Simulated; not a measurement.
Reading a saddle point

A first-order saddle point of AlN2H9, closed shell, PBE0-D4/def2-TZVP, with one imaginary mode of 758i cm⁻¹:

| atom | x (Å) | y (Å) | z (Å) |
| --- | --- | --- | --- |
| Al1 | -0.9021 | -0.6655 | -1.0956 |
| H2 | 0.5420 | 0.2936 | -1.4465 |
| H3 | -0.4758 | -2.0965 | -1.6664 |
| H4 | -2.0423 | 0.2181 | -1.7847 |
| H5 | 0.5567 | 0.4319 | 1.0704 |
| N6 | -0.9462 | -0.5999 | 0.7744 |
| H7 | 0.9571 | 0.6177 | -0.5879 |
| N8 | 1.3552 | 0.9478 | 0.6227 |
| H9 | -0.8564 | -1.4966 | 1.2369 |
| H10 | -1.7661 | -0.1543 | 1.1685 |
| H11 | 2.2526 | 0.5640 | 0.8892 |
| H12 | 1.3250 | 1.9398 | 0.8191 |

Computed with an electronic-structure code (basis: def2-TZVPP and def2-QZVPP); correlated methods freeze the cores. Extrapolation: Hartree–Fock as exp(−7.88 √X), correlation as X^−2.97.

**Question.** Which contacts change along the imaginary mode, and what lies on either side? (Judge from chemistry; the calculation decides.)

**Answer.** By the calculation: The step is AlH₃ + NH₃ + NH₃ → AlNH₄ ([NH2][AlH2]) + NH₃ + H₂, with the molecules in contact on both sides. Shortening one way: Al1–N6, H2–H7, H5–N8; lengthening the same way: Al1–H2, H5–N6, H7–N8.
```tsv
pair	one side (Å)	saddle (Å)	other side (Å)
Al1–N6	2.04	1.87	1.79
H2–H7	2.11	1.01	0.77
H5–N8	1.91	1.05	1.02
Al1–H2	1.62	1.77	2.20
H5–N6	1.04	1.85	2.30
H7–N8	1.02	1.32	2.19
```

**Question.** Which side is lower, and how far does the saddle lie above each? (Judge from chemistry; the value comes from the calculation.)

**Answer.** By the calculation: The side with Al1–H2, H5–N6, H7–N8 short is lower by 15.86 kcal/mol; the saddle lies 26.79 kcal/mol above it and 10.93 kcal/mol above the other (CCSD(T) at an estimated basis limit (MP2 extrapolated from triple and quadruple zeta, plus CCSD(T) − MP2 in triple zeta); electronic energies).

T1 diagnostic: at most 0.010. The start structure is not quite a true minimum (one mode of 64i cm⁻¹). The end structure is not quite a true minimum (one mode of 36i cm⁻¹).

The step is the kind of exchange with an N–H group that builds nitride films in atomic layer and chemical vapour deposition.

Labels in which every atom is bracketed show which atoms are joined, not bond orders.

For scale, one of the runs: CCSD(T)/def2-TZVPP, 230 basis functions (an equivalent command: `dft run in.yaml --threads 4`). Time: 56 s of wall clock on 4 CPU threads; the host was shared. Peak host memory: 3.9 GiB.
